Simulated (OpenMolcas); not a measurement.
# A workflow on triplet [SiH3]+

Wanted: the energy (UHF/6-31G), then a single-point energy (CASSCF(4,4)/6-31G), then a single-point energy (CASPT2(4,4)/6-31G), then a single-point energy (NEVPT2(4,4)/6-31G), then a single-point energy (MRCI(4,4)/6-31G) of triplet [SiH3]+. 

Program for the calculation: OpenMolcas 26.06.

### 1 The system as given

The species is [SiH3]+ (4 atoms), meant as a triplet with charge +1. SMILES of the parent species: `[SiH3+]`. Geometry: relaxed at PBE0-D4/def2-TZVP. That shape belongs to the parent species and isn't relaxed for this state.

Bond lengths: Si1–H2 1.472 Å, Si1–H3 1.472 Å, Si1–H4 1.472 Å. Angles: H2–Si1–H3 120.0°, H2–Si1–H4 120.0°, H3–Si1–H4 120.0°.

### 2 The energy at UHF/6-31G (run 1)

Contents of step1.inp:

```
&GATEWAY
 BASLIB = $CurrDir
 COORD
 4
 angstrom
 Si       0.000000       0.000000       0.000000
 H        0.686900       0.675400       1.113000
 H       -0.118400      -1.467200      -0.009900
 H       -0.568500       0.791700      -1.103100
 BASIS = 6-31G
 GROUP = NoSym

&SEWARD

&SCF
 UHF
 CHARGE = 1
 SPIN = 3
 SCRAMBLE = 0.25
 PRORBITALS = 1 1
```

The basis set 6-31G is read from a file made from the Basis Set Exchange's data (not shown).

Started as:

```console
export MOLCAS_MEM=1860
pymolcas step1.inp > step1.log
```

What it wrote:

```text
--- Start Module: gateway ---
[...]
--- Stop Module: gateway /rc=_RC_ALL_IS_WELL_ ---
--- Start Module: seward ---
[...]
      Basis functions           19
--- Stop Module: seward /rc=_RC_ALL_IS_WELL_ ---
--- Start Module: scf ---
[...]
       Convergence after  38 Iterations
[...]
::    Total SCF energy                               -290.0971606088
[...]
      Total spin, S                                     1.0197114185
[...]
      Total electronic charge=   16.000000
      Total            charge=    1.000000
[...]
      Dipole Moment (debye):
      Origin of the operator (angstrom)=   -0.0000   -0.0000   -0.0000
                   X=  4.9636E-01               Y= -7.0919E-01               Z=  9.6551E-01           Total=  1.2967E+00
      Center of Charge (angstrom)
[...]
--- Stop Module: scf /rc=_RC_ALL_IS_WELL_ ---
[...]
```

It took 1.9 s on 1 thread of Arm Neoverse V2, shared host; peak memory 0.37 GiB.

### 3 A single-point energy at CASSCF(4,4)/6-31G (run 2)

Contents of step2.inp:

```
* H3Si CASSCF
>>> EXPORT MOLCAS_PRINT=2

&GATEWAY
 BasLib
 $CurrDir
 Coord
 4
 angstrom
 Si       0.000000       0.000000       0.000000
 H        0.686900       0.675400       1.113000
 H       -0.118400      -1.467200      -0.009900
 H       -0.568500       0.791700      -1.103100
 Basis
 6-31G
 Group
 NoSym

&SEWARD

&RASSCF
 FileOrb
 $CurrDir/step1.UnaOrb
 Spin
 3
 Nactel
 4 0 0
 Inactive
 6
 Ras2
 4
 OrbListing
 Nothing
 OrbAppear
 Compact
```

The basis set 6-31G is read from a file made from the Basis Set Exchange's data (not shown).

Started as:

```console
export MOLCAS_MEM=1860
pymolcas step2.inp > step2.log
```

What it wrote:

```text
--- Start Module: gateway ---
[...]
--- Stop Module: gateway /rc=_RC_ALL_IS_WELL_ ---
--- Start Module: seward ---
[...]
      Basis functions           19
--- Stop Module: seward /rc=_RC_ALL_IS_WELL_ ---
--- Start Module: rasscf ---
[...]
      Number of active orbitals                  4
[...]
      Spin quantum number                      1.0
[...]
      Active orbitals                            4
[...]
      Number of CSFs                            15
[...]
      Number of root(s) required                 1
[...]
      Convergence after 11 iterations
[...]
      printout of CI-coefficients larger than  0.05 for root  1
      energy=    -290.117251
      conf/sym  1111     Coeff  Weight
             1  2uu0  -0.97812 0.95671
             6  uduu  -0.14600 0.02132
             9  uudu  -0.11057 0.01223
            10  uuud   0.05032 0.00253
            15  0uu2   0.08493 0.00721
      Natural orbitals and occupation numbers for root  1
      sym 1:   1.949499   1.000000   1.000000   0.050501
      ************************************************************************************************************************
      *                                                    Final results                                                     *
[...]
::    RASSCF root number  1 Total energy:   -290.11725138
[...]
      Total electronic charge=   16.000000
      Total            charge=    1.000000
[...]
      Dipole Moment (debye):
      Origin of the operator (angstrom)=   -0.0000   -0.0000   -0.0000
                   X=  4.8727E-01               Y= -6.8634E-01               Z=  9.4651E-01           Total=  1.2666E+00
      Center of Charge (angstrom)
[...]
--- Stop Module: rasscf /rc=_RC_ALL_IS_WELL_ ---
[...]
```

Wall time 1.6 s (1 thread of Arm Neoverse V2, shared host); peak memory 0.37 GiB.

### 4 A single-point energy at CASPT2(4,4)/6-31G (run 3)

Contents of step3.inp:

```
&gateway
baslib
$CurrDir
coord
4
angstrom
Si       0.000000       0.000000       0.000000
H        0.686900       0.675400       1.113000
H       -0.118400      -1.467200      -0.009900
H       -0.568500       0.791700      -1.103100
basis
6-31G
group
NoSym
&seward
&rasscf
fileorb
$CurrDir/step2.RasOrb
spin
3
nactel
4 0 0
inactive
6
ras2
4
orblisting
Nothing
orbappear
Compact
&caspt2
imaginary
0.1
frozen
5
```

The basis set 6-31G is read from a file made from the Basis Set Exchange's data (not shown).

Started as:

```console
export MOLCAS_MEM=1860
pymolcas step3.inp > step3.log
```

What it wrote:

```text
--- Start Module: gateway ---
[...]
--- Stop Module: gateway /rc=_RC_ALL_IS_WELL_ ---
[...]
      Basis functions           19
[...]
--- Start Module: rasscf ---
[...]
      Number of active orbitals                  4
[...]
      Spin quantum number                      1.0
[...]
      Active orbitals                            4
[...]
      Number of CSFs                            15
[...]
      Number of root(s) required                 1
[...]
      Convergence after  4 iterations
[...]
      printout of CI-coefficients larger than  0.05 for root  1
      energy=    -290.117251
      conf/sym  1111     Coeff  Weight
             1  2uu0  -0.97812 0.95671
             6  uduu  -0.14600 0.02132
             9  uudu  -0.11057 0.01223
            10  uuud   0.05032 0.00253
            15  0uu2   0.08493 0.00721
      Natural orbitals and occupation numbers for root  1
      sym 1:   1.949499   1.000000   1.000000   0.050501
      ************************************************************************************************************************
      *                                                    Final results                                                     *
[...]
::    RASSCF root number  1 Total energy:   -290.11725138
[...]
      Total electronic charge=   16.000000
      Total            charge=    1.000000
[...]
      Dipole Moment (debye):
      Origin of the operator (angstrom)=   -0.0000   -0.0000   -0.0000
                   X=  4.8742E-01               Y= -6.8593E-01               Z=  9.4671E-01           Total=  1.2666E+00
      Center of Charge (angstrom)
[...]
--- Stop Module: rasscf /rc=_RC_ALL_IS_WELL_ ---
--- Start Module: caspt2 ---
[...]
 ###    WARNING: User changed nr of frozen orbitals.                         ###
 ###############################################################################
[...]
      E2 (Variational):          -0.0295190146
      Total energy:            -290.1467703928
[...]
      Reference weight:           0.98387
[...]
::    CASPT2 Root  1     Total energy:   -290.14677039
[...]
--- Stop Module: caspt2 /rc=_RC_ALL_IS_WELL_ ---
[...]
```

Wall time 1.5 s (1 thread of Arm Neoverse V2, shared host); peak memory 0.37 GiB.

### 5 The energy at NEVPT2(4,4)/6-31G (run 4)

Contents of step4.input:

```
&GATEWAY
  BASLIB
  $CurrDir
  COORD
  4
  angstrom
  Si       0.000000       0.000000       0.000000
  H        0.686900       0.675400       1.113000
  H       -0.118400      -1.467200      -0.009900
  H       -0.568500       0.791700      -1.103100
  BASIS
  6-31G
  GROUP
  NoSym

&SEWARD

&RASSCF
  FILEORB
  $CurrDir/step2.RasOrb
  SPIN
  3
  NACTEL
  4 0 0
  INACTIVE
  6
  RAS2
  4
  ORBLISTING
  Nothing
  ORBAPPEAR
  Compact

&CASPT2
  SC-NEVPT2
  FROZEN
  5
```

The basis set 6-31G is read from a file made from the Basis Set Exchange's data (not shown).

Started as:

```console
export MOLCAS_MEM=1860
pymolcas step4.input > step4.log
```

What it wrote:

```text
--- Start Module: gateway ---
[...]
--- Stop Module: gateway /rc=_RC_ALL_IS_WELL_ ---
[...]
      Basis functions           19
[...]
--- Start Module: rasscf ---
[...]
      Number of active orbitals                  4
[...]
      Spin quantum number                      1.0
[...]
      Active orbitals                            4
[...]
      Number of CSFs                            15
[...]
      Number of root(s) required                 1
[...]
      Convergence after  4 iterations
[...]
      printout of CI-coefficients larger than  0.05 for root  1
      energy=    -290.117251
      conf/sym  1111     Coeff  Weight
             1  2uu0  -0.97812 0.95671
             6  uduu  -0.14600 0.02132
             9  uudu  -0.11057 0.01223
            10  uuud   0.05032 0.00253
            15  0uu2   0.08493 0.00721
      Natural orbitals and occupation numbers for root  1
      sym 1:   1.949499   1.000000   1.000000   0.050501
      ************************************************************************************************************************
      *                                                    Final results                                                     *
[...]
::    RASSCF root number  1 Total energy:   -290.11725138
[...]
      Total electronic charge=   16.000000
      Total            charge=    1.000000
[...]
      Dipole Moment (debye):
      Origin of the operator (angstrom)=   -0.0000   -0.0000   -0.0000
                   X=  4.8742E-01               Y= -6.8593E-01               Z=  9.4671E-01           Total=  1.2666E+00
      Center of Charge (angstrom)
[...]
--- Stop Module: rasscf /rc=_RC_ALL_IS_WELL_ ---
--- Start Module: caspt2 ---
[...]
 ###    WARNING: User changed nr of frozen orbitals.                         ###
 ###############################################################################
[...]
      E2 (Variational):          -0.0297477563
[...]
      E2 (Variational):          -0.0294704484
      Total energy:            -290.1467218266
[...]
      Reference weight:           0.98340
[...]
::    SC-NEVPT2 Root  1     Total energy:   -290.14672183
[...]
--- Stop Module: caspt2 /rc=_RC_ALL_IS_WELL_ ---
[...]
```

Wall time 1.6 s (1 thread of Arm Neoverse V2, shared host); peak memory 0.37 GiB.

### 6 A single-point energy at MRCI(4,4)/6-31G (run 5)

Contents of step5.input:

```
&gateway
  baslib
  $CurrDir
  coord
  4
  angstrom
  Si       0.000000       0.000000       0.000000
  H        0.686900       0.675400       1.113000
  H       -0.118400      -1.467200      -0.009900
  H       -0.568500       0.791700      -1.103100
  basis
  6-31G
  group
  NoSym

&seward

&rasscf
  fileorb
  $CurrDir/step2.RasOrb
  spin
  3
  nactel
  4 0 0
  inactive
  6
  ras2
  4
  orblisting
  Nothing
  orbappear
  Compact

&motra
  lumorb
  frozen
  5

&guga
  electrons
  6
  spin
  3
  inactive
  1
  active
  4
  ciall
  1

&mrci
  sdci
```

The basis set 6-31G is read from a file made from the Basis Set Exchange's data (not shown).

Started as:

```console
export MOLCAS_MEM=1860
pymolcas step5.input > step5.log
```

What it wrote:

```text
--- Start Module: gateway ---
[...]
--- Stop Module: gateway /rc=_RC_ALL_IS_WELL_ ---
[...]
      Basis functions           19
[...]
      Number of active orbitals                  4
[...]
      Spin quantum number                      1.0
[...]
      Active orbitals                            4
[...]
      Number of CSFs                            15
[...]
      Number of root(s) required                 1
[...]
      Convergence after  4 iterations
[...]
      printout of CI-coefficients larger than  0.05 for root  1
      energy=    -290.117251
      conf/sym  1111     Coeff  Weight
             1  2uu0  -0.97812 0.95671
             6  uduu  -0.14600 0.02132
             9  uudu  -0.11057 0.01223
            10  uuud   0.05032 0.00253
            15  0uu2   0.08493 0.00721
      Natural orbitals and occupation numbers for root  1
      sym 1:   1.949499   1.000000   1.000000   0.050501
      ************************************************************************************************************************
      *                                                    Final results                                                     *
[...]
::    RASSCF root number  1 Total energy:   -290.11725138
[...]
      Dipole Moment (debye):
      Origin of the operator (angstrom)=   -0.0000   -0.0000   -0.0000
                   X=  4.8742E-01               Y= -6.8593E-01               Z=  9.4671E-01           Total=  1.2666E+00
      Center of Charge (angstrom)
[...]
      *** WARNING: Default frozen orbitals is overwritten by user input.
      *** Default values:   2
[...]
--- Start Module: guga ---
[...]
--- Stop Module: guga /rc=_RC_ALL_IS_WELL_ ---
--- Start Module: mrci ---
[...]
       (But an ACPF correction will be computed)
       USE THE DEFAULT ACPF G-VALUE GFAC=  0.33333333333333331
[...]
                      CI ENERGY:  -290.16086132
[...]
                ACPF CORRECTION:    -0.00125873
[...]
      Total electronic charge=   16.000000
      Total            charge=    1.000000
[...]
     ACPF CORRECTION:     -0.00125873
[...]
  CI State   1     Total energy:   -290.16086132     QDav:     -0.00191574     QACPF:     -0.00125873
[...]
--- Stop Module: mrci /rc=_RC_ALL_IS_WELL_ ---
[...]
```

It took 1.7 s on 1 thread of Arm Neoverse V2, shared host; peak memory 0.37 GiB.

### 7 Outcome

| quantity | value |
| --- | --- |
| run 1, UHF/6-31G: total energy | -290.09716 Eh |
| run 1, UHF/6-31G: HOMO energy (highest over α and β) | -15.53 eV |
| run 1, UHF/6-31G: LUMO energy (lowest over α and β) | -11.54 eV |
| run 1, UHF/6-31G: ⟨S²⟩ | 2.060 |
| run 2, CASSCF(4,4)/6-31G: total energy | -290.11725 Eh |
| run 3, CASPT2(4,4)/6-31G: total energy | -290.14677 Eh |
| run 4, NEVPT2(4,4)/6-31G: total energy | -290.14672 Eh |
| run 5, MRCI(4,4)/6-31G: total energy | -290.16086 Eh |

What this shows: Mulliken charges (run 1, UHF/6-31G) run from +0.02 on H4 to +0.62 on Si1; they depend strongly on the basis. Mulliken charges (run 2, CASSCF(4,4)/6-31G) run from +0.02 on H4 to +0.63 on Si1. Mulliken charges (run 3, CASPT2(4,4)/6-31G) of the CASSCF density run from +0.02 on H4 to +0.63 on Si1; they depend strongly on the basis. Mulliken charges (run 4, NEVPT2(4,4)/6-31G) of the CASSCF density run from +0.02 on H4 to +0.63 on Si1; they depend strongly on the basis. Mulliken charges (run 5, MRCI(4,4)/6-31G) of the CASSCF density run from +0.02 on H4 to +0.63 on Si1.
